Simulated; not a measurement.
Reaction (formal exchange of groups at a C–C bond): `CC(=N)CF` + `CCF` → `FCCCF` + `CC=N`

Program: an electronic-structure code. Geometries: PBE0-D4/def2-TZVP. ΔE: electronic, gas phase. CBS: MP2 limit from def2 TZ/QZ plus the TZ coupled-cluster correction, frozen cores. Functionals use def2-TZVPP. HSE06 is defined as in plane-wave codes. One conformer a species, not always the lowest.

Question: Is it downhill or uphill in electronic energy at CCSD(T)/CBS, and by how much? (Estimate.)

Answer: Computed: Uphill: ΔE = +16.3 kJ/mol.

Question: What do these levels give: revPBE-D4, r2SCANh-D4, ωB97M-V, HSE06, SCS-MP2/def2-TZVPP, SCS-MP2/def2-QZVPP? (Estimate.)

Answer: The calculation gave: revPBE-D4 19.6, r2SCANh-D4 20.6, ωB97M-V 17.1, HSE06 18.9, SCS-MP2/def2-TZVPP 15.8, SCS-MP2/def2-QZVPP 16.1 kJ/mol.

Largest T1 diagnostic among the species: 0.012.

Leaving LDA and LC-ωPBE aside and taking each functional with its dispersion term where it has one, the values, not all of them listed here, spread over 4.1 kJ/mol, from ωB97X-V to r2SCAN-D4. LDA lies +4.5 kJ/mol from PBE without D4.

Wall times of runs on species here (8 to 11 atoms): revPBE-D4/def2-TZVPP single point (4 runs), 0.85 to 2.6 s each; PBE0-D4/def2-TZVP vibrational analysis (4 runs), 29 s to 3.1 min each. They ran on 2 to 4 threads of Arm Neoverse V1 (where recorded). Some hosts were shared, so the times are rough. The program was a development build.
